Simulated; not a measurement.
Program: an electronic-structure code.

Input file:

```yaml
crystal:
  periodic: [false, false, false]
  atoms:
    - { symbol: F, position_ang: [-1.248387, -0.194127, 1.007009] }
    - { symbol: C, position_ang: [-0.602946, 0.713116, 0.202651] }
    - { symbol: S, position_ang: [0.138445, -0.039587, -1.279735] }
    - { symbol: S, position_ang: [1.784922, -1.045356, -0.47546] }
    - { symbol: H, position_ang: [-1.331837, 1.455946, -0.196878] }
    - { symbol: H, position_ang: [0.189847, 1.226655, 0.787465] }
    - { symbol: H, position_ang: [1.131256, -2.184647, -0.090952] }
basis:
  gaussian: { orbitals: def2-SVP }
hamiltonian:
  xc: pbe
  dispersion: d4
neb:
  order_check: false
  images: 5
  f_tol: 0.05
  max_iterations: 8
  initial_path: idpp
  final_atoms:
    - { symbol: F, position_ang: [-1.64708367, 0.08629972, 0.94260595] }
    - { symbol: C, position_ang: [-0.6458249, 0.68958507, 0.2279887] }
    - { symbol: S, position_ang: [-0.0796894, -0.28192529, -1.2075354] }
    - { symbol: S, position_ang: [0.99485665, -1.83374209, -0.30781534] }
    - { symbol: H, position_ang: [-1.01604279, 1.64113326, -0.22129714] }
    - { symbol: H, position_ang: [0.21706866, 0.89307649, 0.89809273] }
    - { symbol: H, position_ang: [2.23801544, -1.26242715, -0.3779395] }
  spring: -5.0
```

Run as:

```bash
$ dft run input.yaml --threads 1 --pin off --max-ram 2048MiB --backend cpu --events-out ev --progress --plain --runs-dir out
```

**Question.** What does the program answer?

**Answer.** The program refused the input.

```
Error: invalid value for `neb.spring`: must be finite and > 0; got -5 eV/Å²
```

Run time: the PBE-D4/def2-SVP path search behind this (7 atoms in its input) lasted 0.02 s of wall time on one thread of AMD EPYC 9R45 (Zen 5). The host was shared, and the program was a development build.
